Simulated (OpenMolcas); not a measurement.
# triplet OCS: a chain of runs, part 2 of 2

OpenMolcas 26.06. The steps go on from the part before.

### Step 5. The energy at SC-NEVPT2(2,2)/STO-3G (run 4)

step4.input

```
&GATEWAY
BASLIB = $CurrDir
BASISSET
O.STO-3G....
O1 0.917690 0.682680 0.579560 angstrom
End of Basis
BASISSET
C.STO-3G....
C2 0.092740 0.066300 0.058350 angstrom
End of Basis
BASISSET
S.STO-3G....
S3 -1.010430 -0.748980 -0.637910 angstrom
End of Basis
&SEWARD
&RASSCF
FILEORB = $CurrDir/step2.RasOrb
SPIN = 3
NACTEL = 2 0 0
INACTIVE = 14
RAS2 = 2
ORBLISTING = Nothing
&CASPT2
SC-NEVPT2
FROZEN = 7
```

The basis set STO-3G is read from a file made from the Basis Set Exchange's data (not shown).

The run is started by

```bash
$ export MOLCAS_MEM=1860
$ pymolcas step4.input > step4.log
```

The program printed:

```text
--- Start Module: gateway ---

                                              &GATEWAY

                       available to each process: 1.9 GB of memory, 1 thread

 Basis Set     1 Label: O.STO-3G....
 Basis set is read from library:.
 basistype.tbl is not found

 Basis Set     2 Label: C.STO-3G....
 Basis set is read from library:.
 basistype.tbl is not found

 Basis Set     3 Label: S.STO-3G....
 Basis set is read from library:.
 basistype.tbl is not found

++    Symmetry information:
      ---------------------

                    Character Table for C1

                             E
                    a        1  x, y, xy, Rz, z, xz, Ry, yz, Rx, I
--

++    Basis set information:
      ----------------------

      Basis set label: O.STO-3G.........

      Electronic valence basis set:
      ------------------
      Associated Effective Charge   8.000000 au
      Associated Actual Charge      8.000000 au
      Nuclear Model: Point charge

      Shell  nPrim  nBasis  Cartesian Spherical Contaminant
         s       6       2        X
         p       3       1        X

      Basis set label: C.STO-3G.........

      Electronic valence basis set:
      ------------------
      Associated Effective Charge   6.000000 au
      Associated Actual Charge      6.000000 au
      Nuclear Model: Point charge

      Shell  nPrim  nBasis  Cartesian Spherical Contaminant
         s       6       2        X
         p       3       1        X

      Basis set label: S.STO-3G.........

      Electronic valence basis set:
      ------------------
      Associated Effective Charge  16.000000 au
      Associated Actual Charge     16.000000 au
      Nuclear Model: Point charge

      Shell  nPrim  nBasis  Cartesian Spherical Contaminant
         s       9       3        X
         p       6       2        X
--

++    Molecular structure info:
      -------------------------

                    ************************************************
                    **** Cartesian Coordinates / bohr, angstrom ****
                    ************************************************

     Center  Label                x              y              z                     x              y              z
        1      O1               1.734183       1.290078       1.095210              0.917690       0.682680       0.579560
        2      C2               0.175253       0.125289       0.110266              0.092740       0.066300       0.058350
        3      S3              -1.909436      -1.415367      -1.205475             -1.010430      -0.748980      -0.637910

                    ***************************************
                    *    InterNuclear Distances / bohr    *
                    ***************************************

               1 O1            2 C2            3 S3
    1 O1       0.000000
    2 C2       2.181080        0.000000
    3 S3       5.088078        2.907013        0.000000

                    *******************************************
                    *    InterNuclear Distances / angstrom    *
                    *******************************************

               1 O1            2 C2            3 S3
    1 O1       0.000000
    2 C2       1.154178        0.000000
    3 S3       2.692495        1.538325        0.000000

                    **************************************
                    *    Valence Bond Angles / degree    *
                    **************************************
                          Atom centers                 Phi
                      1 O1       2 C2       3 S3       179.72
--

            Nuclear Potential Energy             80.18787960 au

--- Stop Module: gateway /rc=_RC_ALL_IS_WELL_ ---

--- Start Module: seward ---

                                              &SEWARD

                       available to each process: 1.9 GB of memory, 1 thread

               SEWARD will generate:
                  Multipole Moment integrals up to order  2
                  Kinetic Energy integrals
                  Nuclear Attraction integrals (point charge)
                  One-Electron Hamiltonian integrals
                  Velocity integrals
                  Orbital angular momentum around ( -0.5204  -0.3854  -0.3285 )
                  Velocity quadrupole around ( -0.5204  -0.3854  -0.3285 )
                  Two-Electron Repulsion integrals

                   Integrals are discarded if absolute value <: 1.00E-14
                   Integral cutoff threshold is set to       <: 1.00E-16

            Nuclear Potential Energy             80.18787960 au

      Basis set specifications :
      Symmetry species         a
      Basis functions           19

--- Stop Module: seward /rc=_RC_ALL_IS_WELL_ ---

--- Start Module: rasscf ---

                                              &RASSCF

                       available to each process: 1.9 GB of memory, 1 thread

      Header of the ONEINT file:
      --------------------------

      OrdInt status: non-squared

      Cartesian coordinates in angstrom:
      -----------------------------------------------------
      No.  Label        X            Y            Z
      -----------------------------------------------------
       1   O1         0.91769000   0.68268000   0.57956000
       2   C2         0.09274000   0.06630000   0.05835000
       3   S3        -1.01043000  -0.74898000  -0.63791000
      -----------------------------------------------------
      Nuclear repulsion energy =   80.18787960

++    Wave function specifications:
      -----------------------------

      Number of closed shell electrons          28
      Number of electrons in active shells       2
      Max number of holes in RAS1 space          0
      Max nr of electrons in RAS3 space          0
      Number of inactive orbitals               14
      Number of active orbitals                  2
      Number of secondary orbitals               3
      Spin quantum number                      1.0
      State symmetry                             1
--

++    Orbital specifications:
      -----------------------

      Symmetry species                           1
                                                 a
      Frozen orbitals                            0
      Inactive orbitals                         14
      Active orbitals                            2
      RAS1 orbitals                              0
      RAS2 orbitals                              2
      RAS3 orbitals                              0
      Secondary orbitals                         3
      Deleted orbitals                           0
      Number of basis functions                 19
--

++    CI expansion specifications:
      ----------------------------

      Number of CSFs                             1
      Number of determinants                     1
      Number of root(s) required                 1
      Root chosen for geometry opt.              1
      CI root used                               1

      highest root included in the CI            1
      max. size of the explicit Hamiltonian      1
--

++    Optimization specifications:
      ----------------------------

      RASSCF algorithm: Conventional
      Maximum number of macro iterations       200
      Maximum number of SX iterations          100
      Threshold for RASSCF energy            1.000E-08
      Threshold for max MO rotation          1.000E-01
      Threshold for max BLB element          1.000E-04
      Level shift parameter                  5.000E-01
      Make Quasi-Newton update
--

      The MO-coefficients are taken from the file:
      step2.RasOrb
      Title: RASSCF average (pseudo-natural) orbitals

      Total molecular charge    0.00

      ************************************************************************************************************************
      *                                            Wave function control section                                             *
      ************************************************************************************************************************

                                         RASSCF iterations: Energy and convergence statistics
                                         ----------------------------------------------------

          iter iter root      energy       change     param      element    value   shift minimum  type update hh:mm:ss
 Nr of preliminary CI iterations:   1
        1   1    3    1  -504.24955006    0.00E+00   5.41E-06    9  18 1 -4.88E-06   0.32   0.00    SX    NO    0:00:00
        2   1    3    1  -504.24955006   -1.17E-10   4.23E-06   12  15 1  3.02E-06   0.32   0.00    SX    NO    0:00:00
        3   1    3    1  -504.24955006   -6.56E-11   3.74E-06   12  15 1  2.66E-06   0.32   0.00    SX    NO    0:00:00
        4   1    3    1  -504.24955006   -5.09E-11   3.55E-06   12  15 1  2.28E-06   0.32   0.00    SX    NO    0:00:00
      Convergence after  4 iterations
        5   1    3    1  -504.24955006   -4.01E-11   3.55E-06   12  15 1  1.96E-06   0.32   0.00    SX    NO    0:00:00

      ************************************************************************************************************************
                                                      Wave function printout:
                       occupation of active orbitals, and spin coupling of open shells (u,d: Spin up or down)
      ************************************************************************************************************************

      Note: transformation to natural orbitals
      has been made, which may change the order of the CSFs.

      printout of CI-coefficients larger than  0.05 for root  1
      energy=    -504.249550
      conf/sym  11     Coeff  Weight
             1  uu   1.00000 1.00000

      Natural orbitals and occupation numbers for root  1
      sym 1:   1.000000   1.000000

      ************************************************************************************************************************
      *                                                    Final results                                                     *
      ************************************************************************************************************************

++    Final optimization conditions:
      ------------------------------

      Average CI energy                            -504.24955006
      RASSCF energy for state  1                   -504.24955006
      Super-CI energy                                -0.00000000
      RASSCF energy change                           -0.00000000
      Max change in MO coefficients               2.661E-06
      Max non-diagonal density matrix element     3.554E-06
      Maximum BLB matrix element                  1.964E-06
      (orbital pair  12,  15 in symmetry   1)
      Norm of electronic gradient            3.894E-06
--

      Final state energy(ies):
      ------------------------

::    RASSCF root number  1 Total energy:   -504.24955006
      Von Neumann Entropy (Root   1) =  1.00000

      Mulliken population analysis for root number:  1
      -----------------------------------------------

++    Molecular charges:
      ------------------

      Mulliken charges per centre
      ---------------------------

                O1      C2      S3
      Total    8.1509  6.1476 15.7015

      N-E     -0.1509 -0.1476  0.2985

      Total electronic charge=   30.000000

      Total            charge=   -0.000000
--

      Expectation values of various properties for root number:  1
      -----------------------------------------------------------

++    Molecular properties:
      ---------------------

      Charge (e):
                      =   -0.0000
      Dipole Moment (debye):
      Origin of the operator (angstrom)=   -0.2754   -0.2040   -0.1738
                   X= -1.1811E+00               Y= -8.7618E-01               Z= -7.4034E-01           Total=  1.6465E+00
      Quadrupole Moment (debye*angstrom):
      Origin of the operator (angstrom)=   -0.2754   -0.2040   -0.1738
                  XX= -2.1194E+01              XY= -1.3875E+00              XZ= -1.2925E+00              YY= -2.0562E+01
                  YZ= -7.1980E-01              ZZ= -2.0134E+01
      In traceless form (debye*angstrom)
                  XX= -8.4507E-01              XY= -2.0812E+00              XZ= -1.9387E+00              YY=  1.0149E-01
                  YZ= -1.0797E+00              ZZ=  7.4358E-01
--

      Mulliken spin population analysis for root number:  1
      ---------------------------------------------------

++    Molecular charges:
      ------------------

      Mulliken spin population per centre
      ---------------------------

                O1      C2      S3
      Total    0.6041  0.4656  0.9303

      Total electronic spin=    2.000000
--

      Average orbitals are written to the RASORB file
      Natural orbitals for root   1 are written to the RASORB.1 file
      Spin density orbitals for root   1 are written to the SPDORB.1 file

--- Stop Module: rasscf /rc=_RC_ALL_IS_WELL_ ---

--- Start Module: caspt2 ---

                                              &CASPT2

                       available to each process: 1.9 GB of memory, 1 thread

 ###############################################################################
 ###    WARNING: User changed nr of frozen orbitals.                         ###
 ###############################################################################

++    Wave function specifications:
      -----------------------------

      Number of closed shell electrons          14
      Number of electrons in active shells       2
      Max number of holes in RAS1 space          0
      Max number of electrons in RAS3 space      0
      Number of inactive orbitals                7
      Number of active orbitals                  2
      Number of secondary orbitals               3
      Spin quantum number                      1.0
      State symmetry                             1
      Number of CSFs                             1
      Number of CASSCF root(s) available         1
      NEVPT2 state passed to geometry opt.       1
      A file JOBMIX will be created
      This is a high spin open shell RHF reference function
--

++    Orbital specifications:
      -----------------------

      Symmetry species                           1
                                                 a
      Frozen orbitals                            7
      Inactive orbitals                          7
      Active orbitals                            2
      Secondary orbitals                         3
      Deleted orbitals                           0
      Number of basis functions                 19
--

++    NEVPT2 specifications:
      ----------------------

      Type of calculation                        SS-NEVPT2
      Internal contraction for energies          partially and strongly contracted
                                                 (PC-NEVPT2 and SC-NEVPT2)
      Denominator threshold for SC-NEVPT2        1.00E-09
      Fock operator                              state-specific
      0th-order Hamiltonian                      DYALL
      IPEA shift                                 0.00
      Real shift                                 0.00
      Imaginary shift                            0.00
      The input orbitals will be transformed to quasi-canonical
--

--------------------------------------------------------------------------------
 Estimated memory requirements:
  POLY3 :                   250042
  RHS:                      250660
  SIGMA :                   250672
  PRPCTL:                        0
 Available workspace:    232491961

++ NEVPT2 computation for group   1

********************************************************************************
 Multi-State initialization phase begins for group   1
--------------------------------------------------------------------------------
********************************************************************************
 Compute H0 matrices for state    1
--------------------------------------------------------------------------------
--------------------------------------------------------------------------------
 H0 matrices have been computed.

********************************************************************************
  NEVPT2 EQUATION SOLUTION
--------------------------------------------------------------------------------
 ###############################################################################
 ###    Location: AixRd                                                      ###
 ###    File: LUCIEX                                                         ###
 ###    Premature abort while reading buffer from disk                       ###
 ###    End of file reached                                                  ###
 ###############################################################################

--- Stop Module: caspt2 /rc=-6 ---

.########################.
.# Non-zero return code #.
.########################.

    Timing: Wall=1.62 User=1.04 System=0.36
```

Run time: 1.9 s. Hardware: 1 thread of Arm Neoverse V2, shared host; peak memory 0.36 GiB.

The job broke off with an error.

### Step 6. A single-point energy at MRCI(2,2)/STO-3G (run 5)

step5.input

```
&GATEWAY
BasLib=$CurrDir
BasisSet
O.STO-3G....
O1 0.917690 0.682680 0.579560 angstrom
End of Basis
BasisSet
C.STO-3G....
C2 0.092740 0.066300 0.058350 angstrom
End of Basis
BasisSet
S.STO-3G....
S3 -1.010430 -0.748980 -0.637910 angstrom
End of Basis
&SEWARD
&RASSCF
FileOrb=$CurrDir/step2.RasOrb
Spin=3
Nactel=2 0 0
Inactive=14
Ras2=2
OrbListing=Nothing
&MOTRA
LumOrb
Frozen=7
&GUGA
Electrons=16
Spin=3
Inactive=7
Active=2
CIAll=1
&MRCI
SDCI
```

The basis set STO-3G is read from a file made from the Basis Set Exchange's data (not shown).

The run is started by

```bash
$ export MOLCAS_MEM=1860
$ pymolcas step5.input > step5.log
```

The program printed, cut to the lines that bear on the results:

```text
--- Start Module: gateway ---
[...]
--- Stop Module: gateway /rc=_RC_ALL_IS_WELL_ ---
[...]
      Basis functions           19
[...]
      Number of active orbitals                  2
[...]
      Spin quantum number                      1.0
[...]
      Active orbitals                            2
[...]
      Number of CSFs                             1
[...]
      Number of root(s) required                 1
[...]
      Convergence after  4 iterations
[...]
      printout of CI-coefficients larger than  0.05 for root  1
      energy=    -504.249550
      conf/sym  11     Coeff  Weight
             1  uu   1.00000 1.00000
      Natural orbitals and occupation numbers for root  1
      sym 1:   1.000000   1.000000
      ************************************************************************************************************************
      *                                                    Final results                                                     *
[...]
::    RASSCF root number  1 Total energy:   -504.24955006
[...]
      Dipole Moment (debye):
      Origin of the operator (angstrom)=   -0.2754   -0.2040   -0.1738
                   X= -1.1811E+00               Y= -8.7618E-01               Z= -7.4034E-01           Total=  1.6465E+00
      Quadrupole Moment (debye*angstrom):
[...]
      *** WARNING: Default frozen orbitals is overwritten by user input.
      *** Default values:   7
[...]
--- Start Module: guga ---
[...]
--- Stop Module: guga /rc=_RC_ALL_IS_WELL_ ---
--- Start Module: mrci ---
[...]
       (But an ACPF correction will be computed)
       USE THE DEFAULT ACPF G-VALUE GFAC=  0.12500000000000000
[...]
                      CI ENERGY:  -504.37140560
[...]
                ACPF CORRECTION:    -0.00985968
[...]
      Total electronic charge=   30.000000
      Total            charge=   -0.000000
[...]
     ACPF CORRECTION:     -0.00985968
[...]
  CI State   1     Total energy:   -504.37140560     QDav:     -0.01139998     QACPF:     -0.00985968
[...]
--- Stop Module: mrci /rc=_RC_ALL_IS_WELL_ ---
[...]
```

Run time: 1.9 s. Hardware: 1 thread of Arm Neoverse V2, shared host; peak memory 0.37 GiB.

### Step 7. What came out

The summary covers parts 1 to 2.

| quantity | value |
| --- | --- |
| run 1, UHF/STO-3G: total energy | -504.25096 Eh |
| run 1, UHF/STO-3G: dipole moment | 1.65 D |
| run 1, UHF/STO-3G: HOMO energy (highest over α and β) | -3.56 eV |
| run 1, UHF/STO-3G: LUMO energy (lowest over α and β) | 3.49 eV |
| run 1, UHF/STO-3G: ⟨S²⟩ | 2.004 |
| run 2, CASSCF(2,2)/STO-3G: total energy | -504.24955 Eh |
| run 2, CASSCF(2,2)/STO-3G: dipole moment (CASSCF density) | 1.65 D |
| run 3, CASPT2(2,2)/STO-3G: total energy | -504.35679 Eh |
| run 3, CASPT2(2,2)/STO-3G: dipole moment (CASSCF density) | 1.65 D |
| run 5, MRCI(2,2)/STO-3G: total energy | -504.37141 Eh |
| run 5, MRCI(2,2)/STO-3G: dipole moment (CASSCF density) | 1.65 D |
| run 4, SC-NEVPT2(2,2)/STO-3G | no result (crashed) |

Mulliken charges (run 2, CASSCF(2,2)/STO-3G) run from -0.15 on O1 to +0.30 on S3. Mulliken charges (run 5, MRCI(2,2)/STO-3G) of the CASSCF density run from -0.15 on O1 to +0.30 on S3. 1 of the 5 runs did not end normally.
